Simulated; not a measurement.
The input, for the program:

```yaml
crystal:
  periodic: [false, false, false]
  atoms:
    - {symbol: Ge, position_ang: [0.014125, 0.033324, 0.309472]}
    - {symbol: C, position_ang: [-0.089496, -0.052982, -1.560519]}
    - {symbol: H, position_ang: [0.287461, -1.495464, 0.654892]}
    - {symbol: H, position_ang: [-0.381127, -0.981871, -2.076390]}
    - {symbol: H, position_ang: [0.142151, 0.707110, -2.286194]}
basis:
  gaussian: {orbitals: STO-3G, fitting: {mean_field: def2-universal-jkfit}, point_charges: [{charge: 0.50, position_ang: [3.818, 0.409, -0.477]}]}
magnetization: {spin_polarized: false, initial_magnetization: 1}
correlation: {active_space: {ras: {orbitals: [10, 1, 5], electrons: 22, max_holes: 2, max_particles: 2}, fixed_orbitals: true}}
```

```sh
$ dft run in.yaml --threads 1 --pin off --events-out ev --progress --plain --max-ram 2393MiB
```

(1) What does the program do with this input?

Results:

(1) Stopped by an error. The input was made wrong on purpose (electron count of the space is wrong), so the run isn't a sound calculation of what was asked.
```
395 factors; integrals over basis functions are off by at most 1.6e-2 eV
mean field evaluation 1: about -56891.9247 eV, gradient 8.6e0 eV
mean field evaluation 2: about -56892.5745 eV, gradient 4.8e0 eV
mean field evaluation 4: about -56892.9436 eV, gradient 1.3e0 eV
mean field evaluation 8: about -56892.9597 eV, gradient 1.2e-6 eV
mean field -56892.95967223 eV, -2090.7777045212 hartree, gradient 1.2e-6 eV, S^2 0.750000; 1 other end points of the search recorded, 0 dependent functions left out
reference -56892.95967223 eV, -2090.7777045212 hartree; 21, 20 occupied and 5, 6 virtual orbitals, 395 factors
Error: 22 electrons in 16 orbitals form no window around the highest filled level of the reference
```

A run of the calculation behind this (5 atoms in its input) lasted 0.21 s of wall time on one thread of Arm Neoverse V2. The host was shared, so the time is rough. The program was a development build.
